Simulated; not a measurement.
# Lattice constants (Å) in related cells

A. CdTe (zinc blende, F-43m)
B. HgTe (zinc blende, F-43m)

Plane-wave PAW calculations with the program, its PAW set soft_1. Each column's cells are at rest at that level. No structure search was made; lower ones may exist. Distinct lengths of the conventional cell; for sheets those of the run's cell.

```
cell    PBE
----  -----
A     6.620
B     6.653
```

With PBE the first length of B exceeds that of A by 0.033 Å.
